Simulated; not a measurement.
Surface energy of relaxed, unreconstructed slabs of hcp Hf (J/m²), each level at its own lattice constant:

```tsv
face	atoms in the slab	PBE	PBEsol
(0001)	6	1.73	?
(10-10)	10	1.86	2.03
(11-20)	16	1.84	2.03
```

Task: Estimate the withheld value from the ratio of PBEsol and PBE on the other faces.

Result: Ratios: (10-10) 1.091, (11-20) 1.103; mean 1.097. For the (0001) face: 1.73 × 1.097 = 1.90 J/m². The run gives 1.90 J/m².

The lowest value belongs to the (0001) face at every level.

Levels without +SOC have no spin–orbit coupling.

The program's density-functional and Hartree–Fock values are scalar-relativistic unless marked +SOC, with PAW data made under PBE.

The program is a first-principles code.
